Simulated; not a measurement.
Input (CCSD(T)/STO-3G):

Input:
```yaml
crystal:
  periodic: [false, false, false]
  atoms:
    - {symbol: C, position_ang: [-0.01841796, -0.01463781, -0.58537806]}
    - {symbol: O, position_ang: [0.13896265, 0.04111335, 0.57449014]}
    - {symbol: H, position_ang: [-1.00119339, -0.24107996, -1.08365280]}
basis:
  gaussian:
    orbitals: STO-3G
magnetization: {spin_polarized: true, initial_magnetization: 1}
correlation: {method: ccsd_t, electrons: outside_noble_gas}
```

Output:

```
Functional definition: HF
integrals: 0.00 GiB planned
150 factors; integrals over basis functions are off by at most 2.4e-5 eV
mean field: 0.04 GiB planned
mean field evaluation 1: about -3038.8137 eV, gradient 1.5e1 eV
mean field evaluation 2: about -3038.8576 eV, gradient 1.5e1 eV
mean field evaluation 4: about -3040.2910 eV, gradient 1.3e0 eV
mean field evaluation 8: about -3040.3439 eV, gradient 2.7e-1 eV
mean field evaluation 16: about -3040.3843 eV, gradient 7.7e-4 eV
mean field evaluation 32: about -3040.3802 eV, gradient 2.4e-1 eV
mean field evaluation 64: about -3038.4509 eV, gradient 6.4e-2 eV
mean field -3040.38431524 eV, -111.7320627385 hartree, gradient 6.8e-6 eV, S^2 0.875817; 5 other end points of the search recorded, 0 dependent functions left out
determinant -3040.38431524 eV, -111.7320627385 hartree, with singles and doubles -3043.92510231 eV, -111.8621842633 hartree
determinant -3038.44737635 eV, -111.6608815472 hartree, with singles and doubles -3041.54398030 eV, -111.7746796433 hartree
determinant -3037.63540244 eV, -111.6310420563 hartree, with singles and doubles -3041.53053772 eV, -111.7741856376 hartree
2 core orbitals not correlated
reference -3040.38431524 eV, -111.7320627385 hartree; 6, 5 occupied and 3, 4 virtual orbitals, 150 factors
second order -2.77881606 eV of doubles, -0.00000000 eV of singles
coupled cluster: 0.04 GiB planned
cycle   1  -3.54089919 eV  change   -1.1e-4 eV  update   1.7e-3
cycle   2  -3.54134968 eV  change   -4.5e-4 eV  update   1.2e-3
cycle   3  -3.54150171 eV  change   -1.5e-4 eV  update   4.8e-4
cycle   4  -3.54209356 eV  change   -5.9e-4 eV  update   2.4e-4
cycle   5  -3.54248110 eV  change   -3.9e-4 eV  update   7.3e-5
cycle   6  -3.54257400 eV  change   -9.3e-5 eV  update   3.0e-5
cycle   7  -3.54258932 eV  change   -1.5e-5 eV  update   1.3e-5
cycle   8  -3.54258489 eV  change    4.4e-6 eV  update   2.9e-6
coupled cluster: 0.04 GiB planned
perturbative correction -0.07924543 eV, -0.0029122159 hartree
Total energy: -3044.00614556 eV, -111.8651625479 hartree
```

It need not be the lowest isomer of its formula.

The determinant is spin-contaminated: <S^2> is 0.88 against 0.75 for a pure state.
